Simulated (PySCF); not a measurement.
CH2, SMILES [CH2] (connectivity only; charge and spin as stated), neutral, multiplicity 1. Heavy atoms are numbered as in [CH2:1]. Hydrogens are named by the atom that carries them.

Geometry optimised at B3LYP-D3(BJ)/def2-TZVPD. The isomer is the one that the SMILES or the coordinates give; other isomers of the formula were not compared.

All values below come from HF/def2-TZVPD run with PySCF.

Atomic charges (e), one atom of each kind:

```
atom      meta-Löwdin    IAO
--------  -----------  -----
C1 (CH2)        -0.20  -0.26
H on C1          0.10   0.13
```
